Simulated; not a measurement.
Program: an electronic-structure code.

input.yaml

```yaml
crystal:
  periodic: [false, false, false]
  atoms:
    - { symbol: C, position_ang: [-0.460844, 1.100978, -0.759279] }
    - { symbol: S, position_ang: [0.875905, -0.14175, -0.806178] }
    - { symbol: C, position_ang: [0.449943, -1.161026, 0.661616] }
    - { symbol: H, position_ang: [-1.324674, 0.724598, -0.172831] }
    - { symbol: H, position_ang: [-0.831741, 1.235079, -1.806267] }
    - { symbol: H, position_ang: [-0.123795, 2.061921, -0.329032] }
    - { symbol: H, position_ang: [-0.445962, -1.747351, 0.510133] }
    - { symbol: H, position_ang: [1.381105, -1.796534, 0.818883] }
    - { symbol: H, position_ang: [0.40958, -0.638904, 1.635429] }
basis:
  gaussian: { orbitals: def2-SVP }
hamiltonian:
  xc: revpbe
  dispersion: d4
md:
  timestep: 1.0
  n_steps: 25
  ensemble: nve
  temperature: 700.0
  initial_velocities: maxwell_boltzmann
  seed: 87628
  friction: 0.01
scf:
  lower_state_search: "off"
```

Launched with:

```bash
$ dft run input.yaml --threads 1 --pin off --max-ram 2048MiB --backend cpu --events-out ev --progress --plain --runs-dir out
```

Problem. What happens when this is run?

Solution. The program refused the input.

```
Error: invalid value for `md.friction`: only applies to ensemble: nvt_langevin or npt_langevin — drop it or switch ensemble
```

Run time: the revPBE-D4/def2-SVP dynamics run behind this (9 atoms in its input) lasted 0.03 s of wall time on one thread of Arm Neoverse V1. The host was shared, and the program was a development build.
